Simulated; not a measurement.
in.yaml

```yaml
crystal:
  periodic: [false, false, false]
  atoms:
    - {symbol: Al, position_ang: [0.000000, 0.057143, 0.000000]}
    - {symbol: H, position_ang: [0.000000, 0.226182, -1.551199]}
    - {symbol: H, position_ang: [0.000000, 0.226189, 1.551197]}
    - {symbol: H, position_ang: [0.000000, -1.982029, 0.000004]}
basis:
  gaussian: {orbitals: "6-31G*"}
total_charge: 1
magnetization: {spin_polarized: false, initial_magnetization: 1}
correlation: {method: sc_nevpt2, electrons: valence, active_space: {window: {electrons: 5, orbitals: 8}}}
```

```sh
$ dft run in.yaml --threads 1 --pin off --events-out ev --progress --plain --max-ram 2393MiB
```

Log:

```
261 factors; integrals over basis functions are off by at most 6.3e-4 eV
mean field evaluation 1: about -6618.6166 eV, gradient 8.1e0 eV
mean field evaluation 2: about -6618.6193 eV, gradient 8.1e0 eV
mean field evaluation 4: about -6619.4858 eV, gradient 5.9e-1 eV
mean field evaluation 8: about -6619.4878 eV, gradient 2.6e-4 eV
mean field -6619.48782235 eV, -243.2616906215 hartree, gradient 1.4e-6 eV, S^2 0.750000; 0 other end points of the search recorded, 0 dependent functions left out
reference -6619.48782235 eV, -243.2616906215 hartree; 8, 7 occupied and 17, 18 virtual orbitals, 261 factors
state -6620.65713990 eV, -243.3046622487 hartree
state -6620.65713990 eV, -243.3046622487 hartree; corrected -6620.87915015 eV, -243.3128209751 hartree
Total energy: -6620.87915015 eV, -243.3128209751 hartree
```

Natural occupations: 1.9699 1.9567 1.0022 0.0383 0.0158 0.0090 0.0044 0.0038.

Ran on 1 thread of Intel Xeon, shared host: 17 s wall, 0.1 GiB peak host memory.
